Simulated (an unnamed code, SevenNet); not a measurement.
For Ti (P6/mmm, No. 191, 3 atoms in the cell; start mp-72; another form than the element's usual one), the machine-learned potential SevenNet-0 (trained on PBE and PBE+U data) gives:

- equilibrium lattice constant a: 4.549 Å
- lattice parameter c: 2.860 Å

**Question.** What does r²SCAN in the unnamed code (PAW) give for the same quantities?

**Answer.** 
- lattice constant a: 4.567 Å (increases by 0.4 %)
- lattice parameter c: 2.826 Å (decreases by 1.2 %)

Changes are worked out from the printed values.

Unless a cell is named, each level is at its own relaxed cell (SevenNet-0 17.08, r²SCAN 17.02 Å³/atom).

The crystal itself was run without spin with r²SCAN; a magnetic state was not tried in these runs.

Caveats: the relaxation could not lower the start's symmetry, so the cell can be a saddle point above a distorted one (SevenNet-0, r²SCAN). The unnamed code's density-functional and Hartree–Fock values are scalar-relativistic unless marked +SOC, with PAW data made under PBE.

A start named mp-… is a Materials Project structure, which need not be a measured phase.

The unnamed code is a first-principles code.
